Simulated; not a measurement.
Input file:

```yaml
crystal:
  periodic: [false, false, false]
  atoms:
    - {symbol: Si, position_ang: [-0.005941, 0.000000, 1.692878]}
    - {symbol: Ge, position_ang: [-0.001466, 0.000000, -0.747359]}
    - {symbol: H, position_ang: [1.461722, -0.000031, 1.996378]}
    - {symbol: H, position_ang: [-0.595235, 1.204279, 2.346671]}
    - {symbol: H, position_ang: [-0.595286, -1.204254, 2.346671]}
basis:
  gaussian: {orbitals: STO-3G}
total_charge: 1
correlation: {active_space: {window: {electrons: 2, orbitals: 2}, fixed_orbitals: true}}
accuracy: high
output: {forces: true}
```

```sh
$ dft run in.yaml --threads 1 --pin off --events-out ev --progress --plain --max-ram 2393MiB
```

Log:

```
434 factors; integrals over basis functions are off by at most 6.6e-9 eV
mean field evaluation 1: about -63642.3258 eV, gradient 1.2e1 eV
mean field evaluation 2: about -63642.3361 eV, gradient 1.2e1 eV
mean field evaluation 4: about -63643.4016 eV, gradient 6.6e-1 eV
mean field evaluation 8: about -63643.4049 eV, gradient 1.4e-6 eV
mean field -63643.40493864 eV, -2338.8519924459 hartree, gradient 2.2e-8 eV, S^2 0.000000; 0 other end points of the search recorded, 0 dependent functions left out
reference -63643.40493864 eV, -2338.8519924459 hartree; 24, 24 occupied and 6, 6 virtual orbitals, 434 factors
state -63643.47871351 eV, -2338.8547036223 hartree
the calculation of the forces begins
Total energy: -63643.47871351 eV, -2338.8547036223 hartree
Atom 0 at    -0.005941     0.000000     1.692878 Å, force     1.027716    -0.000022     2.358983 eV/Å
Atom 1 at    -0.001466     0.000000    -0.747359 Å, force    -0.246410     0.000005     0.865263 eV/Å
Atom 2 at     1.461722    -0.000031     1.996378 Å, force    -1.828224     0.000039    -0.570293 eV/Å
Atom 3 at    -0.595235     1.204279     2.346671 Å, force     0.523433    -1.225631    -1.326976 eV/Å
Atom 4 at    -0.595286    -1.204254     2.346671 Å, force     0.523485     1.225609    -1.326976 eV/Å
Dipole moment:    -0.075876     0.000002    -0.310382 e Å
```

Natural occupations: 1.9780 0.0220.

Forces (eV/Å):
```
Si   1.028  0.000  2.359
Ge  -0.246  0.000  0.865
H   -1.828  0.000 -0.570
H    0.523 -1.226 -1.327
H    0.523  1.226 -1.327
```

Ran on 1 thread of Arm Neoverse V2, shared host: 0.45 s wall, 0.07 GiB peak host memory.
